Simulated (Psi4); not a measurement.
**HF-D3M(BJ)/aug-cc-pV(D+d)Z run of CH2AlN (SMILES N#[C][AlH2])**

Aim: the energy change on altering one bond length of CH2AlN at HF-D3M(BJ)/aug-cc-pV(D+d)Z, from 2 runs. Input form: a Python script.

The results are computed with Psi4 1.11.

1 further run of the same task is left out (set aside as unsound or not needed).

### 1 The system as given

CH2AlN: 5 atoms, total charge 0, spin state singlet. As SMILES, `N#[C][AlH2]`. The coordinates come from a PBE0-D4/def2-TZVP relaxation.

Bond lengths: N1–C2 1.154 Å, C2–Al3 1.938 Å, Al3–H4 1.573 Å, Al3–H5 1.572 Å. Angles: N1–C2–Al3 180.0°, C2–Al3–H4 117.0°, C2–Al3–H5 117.0°, H4–Al3–H5 126.1°.

### 2 A single-point energy at HF-D3M(BJ)/aug-cc-pV(D+d)Z

The input, ch2aln.xyz:

```xyz
5
CH2AlN
N      1.382300    -1.346000     1.394200
C      0.714200    -0.698000     0.711800
Al    -0.407200     0.390000    -0.434600
H     -1.629700    -0.322900    -1.120200
H     -0.009700     1.903200    -0.592600
```

The input, ch2aln.py:

```python
import psi4

psi4.set_memory('1600 MB')
psi4.set_num_threads(1)
psi4.set_output_file('run.log', False)

with open('ch2aln.xyz') as f:
    atoms = ''.join(f.readlines()[2:])
geom = psi4.geometry('0 1\n' + atoms + '')

options = {'basis': 'aug-cc-pV(D+d)Z', 'scf_type': 'direct'}
psi4.set_options(options)

result = psi4.energy("hf-d3mbj2b")
print(f'total energy {result:.8f} hartree = {result * 27.211386:.5f} eV')
```

Launch:

```sh
$ python ch2aln.py
```

run.log:

```text
[...]
  Running in c1 symmetry.
[...]
  Nuclear repulsion =   69.014155576228063
[...]
  Multiplicity = 1
[...]
  Nalpha       = 14
  Nbeta        = 14
[...]
    Number of basis functions: 96
[...]
   @DF-RHF iter   1:  -335.42414912998640   -1.26388e+00   2.95666e-03 ADIIS/DIIS
[...]
   @RHF iter  11:  -335.47398102070542   -1.27949e-08   3.91466e-07 DIIS
[...]
    Orbital Energies [Eh]
    ---------------------
    Doubly Occupied:
       1A    -58.526810     2A    -15.592194     3A    -11.252447
       4A     -4.939766     5A     -3.255649     6A     -3.252879
       7A     -3.251407     8A     -1.220876     9A     -0.700495
      10A     -0.573615    11A     -0.513498    12A     -0.489084
      13A     -0.476563    14A     -0.454547
[...]
  @RHF Final Energy:  -335.47398102070542
   => Energetics <=
    Nuclear Repulsion Energy =             69.0141555762280632
    One-Electron Energy =                -599.8494488827101350
    Two-Electron Energy =                 195.4248344784807330
    Total Energy =                       -335.4739810207053665
[...]
 Multipole Moments:
 ------------------------------------------------------------------------------------
     Multipole            Electronic (a.u.)      Nuclear  (a.u.)        Total (a.u.)
 ------------------------------------------------------------------------------------
 L = 1.  Multiply by 2.5417464519 to convert [e a0] to [Debye]
 Dipole X            :          0.5931470           -1.4258200           -0.8326730
 Dipole Y            :         -0.5753181            1.3831863            0.8078682
 Dipole Z            :          0.6069083           -1.4576532           -0.8507448
 Magnitude           :                                                    1.4386668
[...]
```

Standard output:

```text
total energy -335.47398102 hartree = -9128.71199 eV
```

It took 8.4 s on 1 thread of Intel Xeon Platinum 8488C (Sapphire Rapids), shared host; peak memory 0.3 GiB.

### 3 The distorted shape, same level

The input, job.py:

```python
import psi4

psi4.set_memory('1600 MB')
psi4.set_num_threads(1)
psi4.set_output_file('ch2aln.out', False)

mol = psi4.geometry("""
0 1
N      1.302799    -1.648644     1.425800
C      0.634699    -1.000644     0.743400
Al    -0.486701     0.087356    -0.403000
H     -1.709201    -0.625544    -1.088600
H     -0.009700     1.903200    -0.592600
""")

psi4.set_options({
    'reference': 'rhf',
    'scf_type': 'direct',
})

result, w = psi4.energy("hf-d3mbj2b/aug-cc-pV(D+d)Z", return_wfn=True)
print('E =', round(result, 9))
```

Launch:

```sh
$ python job.py
```

ch2aln.out:

```text
[...]
  Running in c1 symmetry.
[...]
  Nuclear repulsion =   68.132309106305385
[...]
  Multiplicity = 1
[...]
  Nalpha       = 14
  Nbeta        = 14
[...]
    Number of basis functions: 96
[...]
   @DF-RHF iter   1:  -335.40299741746242   -1.29774e+00   3.00813e-03 DIIS/ADIIS
[...]
   @RHF iter  11:  -335.45563771865909   -1.16346e-08   3.87089e-07 DIIS
[...]
    Orbital Energies [Eh]
    ---------------------
    Doubly Occupied:
       1A    -58.552371     2A    -15.597332     3A    -11.258050
       4A     -4.959809     5A     -3.276180     6A     -3.273285
       7A     -3.271337     8A     -1.225472     9A     -0.703555
      10A     -0.572105    11A     -0.511075    12A     -0.485370
      13A     -0.481023    14A     -0.431992
[...]
  @RHF Final Energy:  -335.45563771865909
   => Energetics <=
    Nuclear Repulsion Energy =             68.1323091063053852
    One-Electron Energy =                -597.8480493319525522
    Two-Electron Energy =                 194.3250096129784197
    Total Energy =                       -335.4556377186590908
[...]
 Multipole Moments:
 ------------------------------------------------------------------------------------
     Multipole            Electronic (a.u.)      Nuclear  (a.u.)        Total (a.u.)
 ------------------------------------------------------------------------------------
 L = 1.  Multiply by 2.5417464519 to convert [e a0] to [Debye]
 Dipole X            :          0.4769013           -1.3526663           -0.8757650
 Dipole Y            :         -1.0787474            1.6616673            0.5829199
 Dipole Z            :          0.6711982           -1.4867302           -0.8155320
 Magnitude           :                                                    1.3311095
[...]
```

The script printed:

```text
E = -335.455637719
```

Run time: 8.4 s. Hardware: 1 thread of Intel Xeon Platinum 8488C (Sapphire Rapids), shared host; peak memory 0.3 GiB.

### 4 Summary of results

At HF-D3M(BJ)/aug-cc-pV(D+d)Z:

| quantity | value |
| --- | --- |
| first shape: total energy | -335.47398 Eh |
| first shape: dipole moment | 3.66 D |
| first shape: HOMO energy | -12.37 eV |
| first shape: LUMO energy | -0.01 eV |
| first shape: HOMO–LUMO gap | 12.36 eV |
| first shape: dispersion energy | -166.78 kJ/mol |
| distorted shape: total energy | -335.45564 Eh |
| distorted shape: dipole moment | 3.38 D |
| distorted shape: HOMO energy | -11.76 eV |
| distorted shape: LUMO energy | -0.08 eV |
| distorted shape: HOMO–LUMO gap | 11.67 eV |
| distorted shape: dispersion energy | -170.41 kJ/mol |
| energy change with the Al3–H5 bond stretched from 1.572 to 1.887 Å | 0.499 eV |

In words: With the Al3–H5 bond stretched from 1.572 to 1.887 Å the energy rises by 0.50 eV (48.2 kJ/mol). The first shape isn't relaxed at this level, so the change isn't measured from a minimum.
